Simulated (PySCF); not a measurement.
All values below come from TPSSh-D3(BJ)/def2-TZVP // CAM-B3LYP-D3(BJ)/def2-TZVP in PySCF. Gas-phase values, no solvent. One relaxed conformer stands for a flexible species; it need not be the lowest. Delta-SCF ions had no search for a lower state. Excitations are Tamm–Dancoff values on a coarser integration grid. The basis has no diffuse functions, so Rydberg states are missing or too high.

Reference species (SMILES): `C(C)C=C` (C–C–C–C torsion 120°) (neutral, multiplicity 1).

```json
{
 "T1 excitation (TDA)": "4.52 eV",
 "vertical ionisation energy (Delta-SCF)": "9.52 eV",
 "HOMO": "-6.72 eV"
}
```

After one change: the T1 excitation (TDA) increases by 3.27 eV; the vertical ionisation energy (Delta-SCF) rises by 0.46 eV; the HOMO drops by 0.45 eV.

Question: What was changed between the two runs? The new species is one of these.
(A) `C1CCC1`
(B) `C/C=C\C`
(C) `CC1CC1`
(D) `C/C=C/C`

Answer: C, `CC1CC1`
